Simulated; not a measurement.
For α-phase B, PBE (PAW) gives:

* **lattice constant a**: 4.899 Å
* **c axis length**: 12.546 Å

Q: What does r²SCAN-D4 (plane waves, PAW) give for the same quantities?

A: 
- lattice constant a: 4.884 Å (decreases by 0.3 %)
- lattice parameter c: 12.484 Å (falls by 0.5 %)

Changes are worked out from the printed values.

Unless a cell is named, each level is at its own relaxed cell (PBE 7.24, r²SCAN-D4 7.16 Å³/atom).

The program's density-functional and Hartree–Fock values are scalar-relativistic unless marked +SOC, with PAW data made under PBE.
